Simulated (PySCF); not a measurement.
# Two attempts at C2H4P+ (SMILES C1=C[PH2+]1)

Aim: localised orbitals of C2H4P+ at M06-L-D3(0)/jul-cc-pV(T+d)Z (density fitting, max memory mb 1860).

The calculation is run with PySCF 2.14.0.

## Step 1: Starting point

C2H4P+: 7 atoms, total charge +1, spin state singlet. As SMILES, `C1=C[PH2+]1`. The coordinates come from a GFN2-xTB relaxation.

Bond lengths: C1–C2 1.328 Å, C1–P3 1.783 Å, C2–P3 1.782 Å, C1–H4 1.072 Å, C2–H5 1.072 Å, P3–H6 1.380 Å, P3–H7 1.380 Å. Some angles: C1–C2–P3 68.1°, C2–C1–P3 68.1°, C1–P3–C2 43.7°, C1–C2–H5 144.9°, P3–C2–H5 147.0°, C2–C1–H4 144.8°, P3–C1–H4 147.1°, C1–P3–H6 118.5°, C1–P3–H7 118.7°, C2–P3–H6 118.8°.

## Step 2: First attempt

File job.py:

```python
import numpy
from pyscf import gto, dft, lo

mol = gto.M(
    atom=[
    ('C', (-0.778470, -0.566580, -0.234630)),
    ('C', (-0.248980, 0.502140, -0.818500)),
    ('P', (0.641320, 0.041450, 0.655330)),
    ('H', (-1.561160, -1.297370, -0.289630)),
    ('H', (-0.328630, 1.179530, -1.645860)),
    ('H', (0.433780, 0.766330, 1.810910)),
    ('H', (1.842140, -0.625510, 0.522380)),
],
    charge=1,
    spin=1,
    basis='jul-cc-pv(t+d)z',
    max_memory=1860,
    verbose=4,
)

ks = dft.RKS(mol)
ks.xc = 'm06-l'
ks = ks.density_fit()
ks.disp = 'd3zero'
ks.kernel()

energy = ks.e_tot
print('E = %.10f Eh' % energy)
occ = ks.mo_coeff[:, 7:mol.nelec[0]]
loc = lo.ibo.ibo(mol, occ)
r1 = numpy.einsum('xij,ip,jp->px', mol.intor('int1e_r'), loc, loc)
spread = numpy.einsum('ij,ip,jp->p', mol.intor('int1e_r2'), loc, loc) - (r1 ** 2).sum(1)
centres = r1 * 0.529177
print('orbital  centre (A)  spread (bohr^2)')
for i, (c, s) in enumerate(zip(centres, spread), 1):
    print('%3d %9.4f %9.4f %9.4f %9.4f' % (i, *c, s))
```

On the command line:

```bash
$ OMP_NUM_THREADS=1 python job.py
```

Log:

```text
RuntimeError: Electron number 30 and spin 1 are not consistent
Note mol.spin = 2S = Nalpha - Nbeta, not 2S+1
```

Run time: 0.44 s. Hardware: 1 thread of Intel Xeon 6975P-C (Granite Rapids), shared host; peak memory 0.11 GiB.

## Step 3: What went wrong

The input was rejected.

The telling line is `RuntimeError: Electron number 30 and spin 1 are not consistent`. Cause: the electron count doesn't fit the spin or reference typed: an even count needs an odd multiplicity, an odd count an even one. To mend it: multiplicity 1 in place of 2.

## Step 4: Second attempt

File calc.py:

```python
import numpy
from pyscf import gto, dft, lo

molecule = gto.M(
    atom=[
    ('C', (-0.778470, -0.566580, -0.234630)),
    ('C', (-0.248980, 0.502140, -0.818500)),
    ('P', (0.641320, 0.041450, 0.655330)),
    ('H', (-1.561160, -1.297370, -0.289630)),
    ('H', (-0.328630, 1.179530, -1.645860)),
    ('H', (0.433780, 0.766330, 1.810910)),
    ('H', (1.842140, -0.625510, 0.522380)),
],
    spin=0,
    verbose=4,
    basis='jul-cc-pv(t+d)z',
    charge=1,
    max_memory=1860,
)

mf = dft.RKS(molecule)
mf.xc = 'm06-l'
mf = mf.density_fit()
mf.disp = 'd3zero'
mf.kernel()

e_tot = mf.e_tot
print('E(%s) = %.9f' % ('M06-L', e_tot))
occ = mf.mo_coeff[:, 7:molecule.nelec[0]]
loc = lo.ibo.ibo(molecule, occ)
r1 = numpy.einsum('xij,ip,jp->px', molecule.intor('int1e_r'), loc, loc)
spread = numpy.einsum('ij,ip,jp->p', molecule.intor('int1e_r2'), loc, loc) - (r1 ** 2).sum(1)
centres = r1 * 0.529177
print('orbital  centre (A)  spread (bohr^2)')
for i, (c, s) in enumerate(zip(centres, spread), 1):
    print('%3d %9.4f %9.4f %9.4f %9.4f' % (i, *c, s))
```

On the command line:

```bash
$ OMP_NUM_THREADS=1 python calc.py
```

Log:

```text
PySCF version 2.14.0

[... 65 lines left out ...]
WARN: Even tempered Gaussians are generated as DF auxbasis for  C P H
[... 26 lines left out ...]
converged SCF energy = -419.646156500267
[... 1 line left out ...]
 Iterative localization: IB/P4/2x2, 8 iter; Final gradient 1.11e-09
[... 5 lines left out ...]
  8   -0.3872   -0.0239   -0.3972    5.3589
```

It took 21 s on 1 thread of Intel Xeon 6975P-C (Granite Rapids), shared host; peak memory 0.79 GiB.

## Step 5: Summary of results

At M06-L-D3(0)/jul-cc-pV(T+d)Z (density fitting, max memory mb 1860):

```
         quantity          value
     total energy  -419.64616 Eh
      HOMO energy      -14.17 eV
      LUMO energy       -7.52 eV
    HOMO–LUMO gap        6.65 eV
dispersion energy   -0.09 kJ/mol
```

**Reading.** Mulliken charges run from -0.28 on C1 to +0.34 on P3.
